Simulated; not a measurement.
Ideal-gas functions of `O[SiH2][SiH2]` radical at 298.15 K and 1 bar, from a frequency run at PBE0-D4/def2-TZVP.

Molar mass 77.21 g/mol, point group C1 (symmetry number 1), electronic degeneracy 2, moments of inertia 29.855, 147.816, 168.318 u Å². Harmonic wavenumbers (cm⁻¹, unscaled): 66, 161, 193, 374, 415, 487, 574, 716, 830, 857, 897, 919, 947, 2170, 2190, 2213, 2241, 3926.

Use S(trans) = R[1.5 ln M + 2.5 ln T − 1.1517]; rotational temperatures θ = 24.2544 K / I; S(rot) = R[ln(√π/σ · √(T³/θAθBθC)) + 1.5]; for each mode x = 1.438777 ν̃/T, S = R[x/(eˣ − 1) − ln(1 − e⁻ˣ)] and H = RT x/(eˣ − 1); 1 cm⁻¹ = 0.0119627 kJ/mol; R = 8.31446 J/(mol·K).

Question: By hand: the entropy, in J/(mol·K).

Answer: Translation 163.1. Rotation: θ = 0.8124, 0.1641, 0.1441 K, giving 104.7. Vibration, mode by mode: 17.86, 10.62, 9.20, 4.45, 3.80, 2.89, 2.08, 1.20, 0.77, 0.69, 0.59, 0.54, 0.48, 0.00, 0.00, 0.00, 0.00, 0.00, in all 55.2. Electronic 5.8. Sum 328.8 J/(mol·K).

Question: By hand: H − E and G − E in kJ/mol, counted from the electronic energy.

Answer: Zero-point energy ½ × 20176 × 0.0119627 = 120.7; thermal vibration 9.0; translation, rotation and pV give 4 RT = 9.9. H − E = 139.6 kJ/mol, and G − E = 139.6 − 298.15 × 328.8/1000 = 41.6 kJ/mol.

Vibration gives 17 % of the entropy, 17.9 J/(mol·K) of it from the mode under 150 cm⁻¹: soft modes count most, and the harmonic formula is weakest for them. The sum counts one conformer and one mirror image; others add a mixing term.

Wall-clock times of runs on this molecule (8 atoms): PBE0-D4/def2-TZVP relaxation, 38 s; PBE0-D4/def2-TZVP vibrational analysis, 1.8 min. They ran on 2 threads (processor not recorded). The program was a development build.
